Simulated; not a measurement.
## SiAs⁺, triplet in cc-pVTZ: errors against UCCSDT(Q)

Geometry: that of the SiAs, quartet, kept fixed.

```xyz
2

Si    0.0000    0.0000    0.0000
As    0.0000    0.0000    2.4536
```

Basis cc-pVTZ. Only valence electrons are correlated (noble-gas cores and the filled d shells of p-block atoms frozen), which leaves 8 electrons in 58 orbitals. Prefix R: restricted or restricted open-shell reference; prefix U: unrestricted. Active spaces: valence = (8e, 8o) chosen from the atoms' valence shells. No spin–orbit coupling is included, and no scalar relativity.

Full CI isn't at hand for all of this; UCCSDT(Q) serves as the reference, and is uncertain by about the last step of the cluster series. The frozen core follows each run's orbitals, which can shift R against U totals by a few meV for light atoms and by up to 0.1 eV past Ca.

```
UHF ⟨S²⟩                            : 2.135
⟨S²⟩ of the determinant under UCCSD : 2.018
T1 diagnostic (RCCSD)               : 0.0354
largest doubles amplitude (RCCSD)   : 0.078
T1 diagnostic (UCCSD)               : 0.0364
```

Question: From what is known of these methods and the diagnostics, rank them by the size of their error in total energy against UCCSDT(Q) in cc-pVTZ, smallest first (an estimate: the text doesn't fix the numbers).
A. UMP2
B. UCCSDT
C. UCCSD
D. UCCSD(T)

Answer: B (2.0 kJ/mol), D (7.0 kJ/mol), C (32.5 kJ/mol), A (118.9 kJ/mol).

All errors are against UCCSDT(Q) in cc-pVTZ. Within each family the higher level lies nearer, as is usual though not guaranteed.

Natural occupations of CASSCF (valence space) about the gap: 1.990 1.966 1.894 0.994 0.994 0.057 0.057 0.048; effectively unpaired electrons, Σ n²(2−n)², 2.08.

Timing: 91 timed runs behind this (inputs of 2 atoms) took 0.72 s to 2.6 min of wall time each (median 9 s), on one thread of Intel Xeon at 2.8 GHz. For example: CCSD(T)/cc-pVTZ (10 runs), 4.2 to 69 s each; CCSDT(Q)/cc-pVTZ (10 runs), 41 s to 2.6 min each. Launch command: `dft run in.yaml --threads 1 --pin off --events-out ev --progress --plain --max-ram 2393MiB`. This isn't a like-for-like benchmark. The hosts were shared with other jobs. The program was a development build.
